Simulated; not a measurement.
System: C$_{3}$H$_{6}$O$_{2}$ (charge 0, singlet). SMILES: C(C(=O)O)C
Geometry: optimised at B3LYP-D3(BJ)/def2-TZVP.

Wanted: enthalpy of formation at 298 K, in kcal/mol. Conventions: spin-orbit terms left out; no dispersion term unless named; UHF or UKS for open shells; non-relativistic; 6-311+G** with 5d. First-principles rows: single points at B3LYP-D3(BJ) geometries, with unscaled harmonic terms from B3LYP/6-31G* at its own minima, enthalpies of formation by atomisation with measured atoms.

```json
[
 {"species": "CCC(=O)O", "coefficient": "+1", "E at B3LYP/6-311+G**, Eh": "-268.48942", "E at B3LYP/def2-TZVPD, Eh": "-268.51977", "H(298 K) - E, kcal/mol": "61.23"},
 {"species": "C atom", "coefficient": "-3", "E at B3LYP/6-311+G**, Eh": "-37.85727", "E at B3LYP/def2-TZVPD, Eh": "-37.85953", "H(298 K) - E, kcal/mol": "-"},
 {"species": "H atom", "coefficient": "-6", "E at B3LYP/6-311+G**, Eh": "-0.50216", "E at B3LYP/def2-TZVPD, Eh": "-0.50215", "H(298 K) - E, kcal/mol": "-"},
 {"species": "O atom", "coefficient": "-2", "E at B3LYP/6-311+G**, Eh": "-75.08988", "E at B3LYP/def2-TZVPD, Eh": "-75.09698", "H(298 K) - E, kcal/mol": "-"}
]
```

The atoms take no thermal term, since their enthalpies of formation at 0 K are used: the result is the sum of coefficient times E, plus the molecule's thermal term, plus number times (enthalpy of formation minus H(298) - H(0)) over the atoms. Measured values of the atoms (G2/97 table in ASE), kcal/mol:

```
atom  number  enthalpy of formation of the gas at 0 K  H(298) - H(0) of the element's standard state
----  ------  ---------------------------------------  ---------------------------------------------
C          3                                   169.98                                           0.25
H          6                                    51.63                                           1.01
O          2                                    58.99                                           1.04
```

Measured values: CRC Handbook, as tabulated in the package chemicals; they hold spin-orbit and core effects, anharmonicity and other conformers.  Value to compare with, the measured value: -108.9 kcal/mol. 1 Eh = 627.5095 kcal/mol.

Task: Work the quantity out at each level, and compare with the measured value.

Result: 
- B3LYP/6-311+G**: the sum of coefficient times E is -1.72489 Eh, or -1082.38 kcal/mol; the thermal terms add 61.23; the atoms' measured terms add 928.81. Result: -92.3 kcal/mol. Its error against the measured value is 16.6 kcal/mol.
- B3LYP/def2-TZVPD: the sum of coefficient times E is -1.73432 Eh, or -1088.30 kcal/mol; the thermal terms add 61.23; the atoms' measured terms add 928.81. Result: -98.3 kcal/mol. Its error against the measured value is 10.6 kcal/mol.
